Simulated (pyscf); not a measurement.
`[F][SiH2][F]` + `[OH][SiH3]` → `[F][SiH2][O][SiH3]` + `[FH]` (four-centre exchange; singlet surface; F–Si, H–O broken, O–Si, F–H formed). PySCF, gas phase, ωB97X-D3(BJ)/def2-SVP geometries. Energies in kJ/mol from the separated reactants.

| level | barrier | reaction energy |
|---|---|---|
| PBE/def2-TZVP | 71.5 | +31.5 |
| r²SCAN/def2-TZVP | 72.2 | +28.2 |
| B3LYP-D3(BJ)/def2-TZVP | 79.2 | +23.0 |
| M06-2X/def2-TZVP | (withheld) | (withheld) |
| ωB97M-D3(BJ)/def2-TZVP | (withheld) | +25.0 |
| HF/def2-TZVP | 150.0 | +24.1 |

Some entries are withheld; supply them.


- M06-2X/def2-TZVP, barrier: 73.0
- M06-2X/def2-TZVP, reaction energy: +20.8
- ωB97M-D3(BJ)/def2-TZVP, barrier: 78.8

The functionals in the table span 7.7 kJ/mol in this barrier, from PBE to B3LYP-D3(BJ). On the reactant side the descent ends in an adduct with a O–Si contact, 29.7 kJ/mol over the separated species and 43.2 kJ/mol under the saddle at ωB97X-D3(BJ)/def2-TZVP. On the product side the descent ends in a complex, 21.3 kJ/mol under the separated species and 76.2 kJ/mol under the saddle at ωB97X-D3(BJ)/def2-TZVP. What is counted as formed (O–Si) is already present as a longer contact in the reactant adduct; forming that adduct is a step of its own. This is the saddle that the search found; another between the same sides may lie lower.
